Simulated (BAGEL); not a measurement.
# CASPT2(12,9)/def2-TZVPPD (density fitting with cc-pvqz-jkfit) run of CHCl (SMILES [CH]Cl)

What is the vertical triplet–singlet gap of CHCl at CASPT2(12,9)/def2-TZVPPD (density fitting with cc-pvqz-jkfit)? 

The results are computed with BAGEL 1.2.2.

2 further runs of the same task are left out: 2 set aside as unsound or not needed.

## (1) The structure to begin with

The species is CHCl (3 atoms), meant as a triplet with charge 0. SMILES: `[CH]Cl`. Geometry: relaxed at GFN2-xTB.

Bond lengths: C1–Cl2 1.629 Å, C1–H3 1.069 Å. Angles: Cl2–C1–H3 126.4°.

## (2) The energy at CASPT2(12,9)/def2-TZVPPD (density fitting with cc-pvqz-jkfit)

Input file job.json:

```json
{ "bagel": [

{
  "title": "molecule",
  "basis": "def2-tzvppd.json",
  "df_basis": "cc-pvqz-jkfit",
  "angstrom": "true",
  "geometry": [
    { "atom": "C", "xyz": [   -0.219390,   -0.345910,   -0.155120 ] },
    { "atom": "Cl", "xyz": [    1.166020,   -0.020350,    0.636770 ] },
    { "atom": "H", "xyz": [   -0.946630,    0.366260,   -0.481650 ] }
  ]
},
{ "title": "hf" },
{ "title": "casscf", "nstate": 1, "nact": 9, "nclosed": 6, "nspin": 2, "maxiter": 200, "natocc": "true" },
{ "title": "print", "file": "orbitals.molden", "orbitals": "true" },
{ "title": "smith", "method": "caspt2", "ms": "true", "xms": "true", "sssr": "true", "shift": 0.0, "ncore": 6 }

]}
```

The basis set def2-TZVPPD is read from a file made from the Basis Set Exchange's data (not shown).

The run is started by

```console
$ BAGEL_NUM_THREADS=1 BAGEL job.json > job.out
```

The program printed:

```text
* using 1 threads per process

  ===============================================================
  ===============================================================

  *** Geometry ***

  { "atom" : "C", "xyz" : [     -0.414587,     -0.653675,     -0.293134 ] },
  { "atom" : "Cl", "xyz" : [      2.203458,     -0.038456,      1.203321 ] },
  { "atom" : "H", "xyz" : [     -1.788871,      0.692131,     -0.910187 ] },

  Number of auxiliary basis functions:      305

  Since a DF basis is specified, we compute 2- and 3-index integrals:
    o Being stored without compression. Storage requirement is 0.027 GB

  Number of basis functions:      105
  Number of electrons      :       24

    * METHOD: MOLECULE                             0.11

  *** RHF ***

  === Nuclear Repulsion ===
    39.8272787926

      * DIIS with orbital gradients will be used.

  === RHF iteration (def2-tzvppd.json) ===
      0       -497.79320529          0.00872019           0.03
      1       -497.82584410          0.00353786           0.03
      2       -497.83065984          0.00141930           0.03
      3       -497.83200584          0.00046162           0.03
      4       -497.83224089          0.00020960           0.03
      5       -497.83229927          0.00005743           0.03
      6       -497.83230327          0.00001703           0.03
      7       -497.83230352          0.00000573           0.03
      8       -497.83230356          0.00000190           0.03
      9       -497.83230356          0.00000069           0.03
     10       -497.83230356          0.00000025           0.03
     11       -497.83230356          0.00000010           0.03
     12       -497.83230356          0.00000004           0.03
     13       -497.83230356          0.00000002           0.03
     14       -497.83230356          0.00000001           0.03
    * SCF iteration converged.

    * Permanent dipole moment:
           (    0.052210,    -0.625849,    -0.034582) a.u.

    * METHOD: HF                                   0.54

  ---------------------------
      CASSCF calculation
  ---------------------------

    * nstate   :      1
    * nclosed  :      6
    * nact     :      9
    * nvirt    :     90
  === CASSCF iteration (def2-tzvppd.json) ===

    * Using the second-order algorithm

      0  0      -497.80910751     1.13e-02      0.07

      1  0      -497.86486176     2.90e-03      0.32

      2  0      -497.88338521     1.27e-03      0.28

      3  0      -497.90347267     8.58e-04      0.26

      4  0      -497.91083957     3.84e-04      0.27

      5  0      -497.91116819     9.32e-05      0.30

      6  0      -497.91118995     2.86e-05      0.31

      7  0      -497.91119245     1.05e-05      0.31

      8  0      -497.91119288     4.46e-06      0.30

      9  0      -497.91119298     2.11e-06      0.31

     10  0      -497.91119301     1.05e-06      0.31

     11  0      -497.91119301     5.38e-07      0.32

     12  0      -497.91119302     2.79e-07      0.31

     13  0      -497.91119302     1.45e-07      0.31

     14  0      -497.91119302     7.60e-08      0.30

     15  0      -497.91119302     3.99e-08      0.29

     16  0      -497.91119302     2.09e-08      0.30

     17  0      -497.91119302     1.10e-08      0.27

     18  0      -497.91119302     5.78e-09      0.27

    * Second-order optimization converged. *

     guess   0:   closed 11111....            open .....11..

  === FCI iteration ===

      0  0      -497.86338448     4.18e-03      0.00
      1  0      -497.90630872     1.43e-03      0.00
      2  0      -497.91066450     4.88e-04      0.00
      3  0      -497.91116060     1.20e-04      0.00
      4  0      -497.91119015     3.62e-05      0.00
      5  0      -497.91119275     1.12e-05      0.00
      6  0      -497.91119299     3.45e-06      0.00
      7  0      -497.91119301     1.15e-06      0.00
      8  0      -497.91119302     4.15e-07      0.00
      9  0      -497.91119302     1.34e-07      0.00
     10  0      -497.91119302     3.61e-08      0.00
     11  0      -497.91119302     1.02e-08      0.00
     12  0      -497.91119302     2.99e-09      0.00
     13  0      -497.91119302     8.34e-10      0.00
     14  0      -497.91119302     2.24e-10      0.00
     15  0 *    -497.91119302     6.44e-11      0.00

     * ci vector, state   0, <S^2> = 2.0000
       22222aa..     0.9838071009
       2222.aa2.    -0.0655504183
       222.2aa.2    -0.0504975599

    * METHOD: CASSCF                               5.52

    * METHOD: PRINT                                0.03

  === SMITH program ===

    * freezing 6 orbitals

    * Approximate memory requirement for SMITH calulation per MPI process:
      o Storage requirement for T-amplitude, lambda, and residual is 0.01 GB
      o Storage requirement for MO integrals is 0.01 GB
    * Calculating and saving rdm4f

    * Zeroth order energy : state  0       -7.4874324020

    * CASPT2 iteration is performed using redundant basis

      ---- iteration ----

        0    -0.27528879     0.00521722      0.40
        1    -0.27660592     0.00062734      0.40
        2    -0.27664119     0.00009586      0.40
        3    -0.27664184     0.00001300      0.40
        4    -0.27664187     0.00000325      0.40
        5    -0.27664187     0.00000051      0.39

      -------------------

    * CASPT2 energy : state  0     -498.1878348870
        reference weight              0.9079154635

    * METHOD: SMITH                                5.37

  ===============================================================
```

Wall time 12 s (1 thread of Arm Neoverse V1, shared host); peak memory 0.44 GiB.

## (3) The singlet

Input file job.json:

```json
{ "bagel": [

{
  "title": "molecule",
  "basis": "def2-tzvppd.json",
  "df_basis": "cc-pvqz-jkfit",
  "angstrom": true,
  "geometry": [
    { "atom": "C", "xyz": [      -0.219390,      -0.345910,      -0.155120 ] },
    { "atom": "Cl", "xyz": [       1.166020,      -0.020350,       0.636770 ] },
    { "atom": "H", "xyz": [      -0.946630,       0.366260,      -0.481650 ] }
  ]
},

{
  "title": "hf"
},

{
  "title": "casscf",
  "nstate": 1,
  "nact": 9,
  "nclosed": 6,
  "maxiter": 200,
  "natocc": true
},

{
  "title": "print",
  "file": "orbitals.molden",
  "orbitals": true
},

{
  "title": "smith",
  "method": "caspt2",
  "ms": true,
  "xms": true,
  "sssr": true,
  "shift": 0.0,
  "ncore": 6
}

]}
```

The basis set def2-TZVPPD is read from a file made from the Basis Set Exchange's data (not shown).

The run is started by

```console
$ BAGEL_NUM_THREADS=1 BAGEL job.json > job.out
```

The program printed:

```text
* using 1 threads per process

  ===============================================================
  ===============================================================

  *** Geometry ***

  { "atom" : "C", "xyz" : [     -0.414587,     -0.653675,     -0.293134 ] },
  { "atom" : "Cl", "xyz" : [      2.203458,     -0.038456,      1.203321 ] },
  { "atom" : "H", "xyz" : [     -1.788871,      0.692131,     -0.910187 ] },

  Number of auxiliary basis functions:      305

  Since a DF basis is specified, we compute 2- and 3-index integrals:
    o Being stored without compression. Storage requirement is 0.027 GB

  Number of basis functions:      105
  Number of electrons      :       24

    * METHOD: MOLECULE                             0.11

  *** RHF ***

  === Nuclear Repulsion ===
    39.8272787926

      * DIIS with orbital gradients will be used.

  === RHF iteration (def2-tzvppd.json) ===
      0       -497.79320529          0.00872019           0.03
      1       -497.82584410          0.00353786           0.03
      2       -497.83065984          0.00141930           0.03
      3       -497.83200584          0.00046162           0.03
      4       -497.83224089          0.00020960           0.03
      5       -497.83229927          0.00005743           0.03
      6       -497.83230327          0.00001703           0.03
      7       -497.83230352          0.00000573           0.03
      8       -497.83230356          0.00000190           0.03
      9       -497.83230356          0.00000069           0.03
     10       -497.83230356          0.00000025           0.03
     11       -497.83230356          0.00000010           0.03
     12       -497.83230356          0.00000004           0.03
     13       -497.83230356          0.00000002           0.03
     14       -497.83230356          0.00000001           0.03
    * SCF iteration converged.

    * Permanent dipole moment:
           (    0.052210,    -0.625849,    -0.034582) a.u.

    * METHOD: HF                                   0.50

  ---------------------------
      CASSCF calculation
  ---------------------------

    * nstate   :      1
    * nclosed  :      6
    * nact     :      9
    * nvirt    :     90
  === CASSCF iteration (def2-tzvppd.json) ===

    * Using the second-order algorithm

      0  0      -497.84057979     1.07e-03      0.07

      1  0      -497.85696115     1.31e-03      0.32

      2  0      -497.88125120     1.35e-03      0.30

      3  0      -497.89286083     7.81e-04      0.30

      4  0      -497.89948008     5.89e-04      0.33

      5  0      -497.90050302     2.58e-04      0.38

      6  0      -497.90070025     1.25e-04      0.39

      7  0      -497.90074398     6.02e-05      0.36

      8  0      -497.90075416     2.90e-05      0.39

      9  0      -497.90075660     1.41e-05      0.40

     10  0      -497.90075719     6.91e-06      0.38

     11  0      -497.90075734     3.42e-06      0.37

     12  0      -497.90075738     1.71e-06      0.37

     13  0      -497.90075739     8.63e-07      0.39

     14  0      -497.90075739     4.38e-07      0.36

     15  0      -497.90075739     2.23e-07      0.36

     16  0      -497.90075739     1.15e-07      0.35

     17  0      -497.90075739     5.91e-08      0.35

     18  0      -497.90075739     3.06e-08      0.34

     19  0      -497.90075739     1.59e-08      0.32

     20  0      -497.90075739     8.30e-09      0.29

    * Second-order optimization converged. *

     guess   0:   closed 111111...            open .........

  === FCI iteration ===

      0  0      -497.82987482     3.84e-03      0.00
      1  0      -497.89208019     1.51e-03      0.00
      2  0      -497.89976626     5.24e-04      0.00
      3  0      -497.90061169     1.60e-04      0.00
      4  0      -497.90073224     6.80e-05      0.00
      5  0      -497.90075429     2.62e-05      0.00
      6  0      -497.90075706     9.02e-06      0.00
      7  0      -497.90075736     3.00e-06      0.00
      8  0      -497.90075739     1.07e-06      0.00
      9  0      -497.90075739     3.64e-07      0.00
     10  0      -497.90075739     1.17e-07      0.00
     11  0      -497.90075739     3.54e-08      0.00
     12  0      -497.90075739     1.09e-08      0.00
     13  0      -497.90075739     3.53e-09      0.00
     14  0      -497.90075739     1.12e-09      0.00
     15  0      -497.90075739     3.62e-10      0.00
     16  0      -497.90075739     1.18e-10      0.00
     17  0 *    -497.90075739     3.92e-11      0.00

     * ci vector, state   0, <S^2> = -0.0000
       222222...    -0.9624183661
       22222.2..     0.1984609407
       2222.2.2.     0.0643756265
       222.22..2     0.0616031972
       22.2222..     0.0502294355

    * METHOD: CASSCF                               7.25

    * METHOD: PRINT                                0.03

  === SMITH program ===

    * freezing 6 orbitals

    * Approximate memory requirement for SMITH calulation per MPI process:
      o Storage requirement for T-amplitude, lambda, and residual is 0.01 GB
      o Storage requirement for MO integrals is 0.01 GB
    * Calculating and saving rdm4f

    * Zeroth order energy : state  0       -8.0108757398

    * CASPT2 iteration is performed using redundant basis

      ---- iteration ----

        0    -0.27046692     0.00645871      0.39
        1    -0.27204618     0.00068181      0.30
        2    -0.27208169     0.00010760      0.37
        3    -0.27208219     0.00001329      0.37
        4    -0.27208221     0.00000248      0.37
        5    -0.27208221     0.00000035      0.37

      -------------------

    * CASPT2 energy : state  0     -498.1728396038
        reference weight              0.9140087946

    * METHOD: SMITH                                5.31

  ===============================================================
```

Run time: 14 s. Hardware: 1 thread of Arm Neoverse V1, shared host; peak memory 0.63 GiB.

## (4) Results

At CASPT2(12,9)/def2-TZVPPD (density fitting with cc-pvqz-jkfit), 6 core orbitals frozen:

```
                                        quantity          value
                           triplet: total energy  -498.18783 Eh
                           singlet: total energy  -498.17284 Eh
vertical energy of the singlet above the triplet       0.408 eV
```

In words: At this shape the singlet lies 0.41 eV (9.4 kcal/mol) above the triplet.
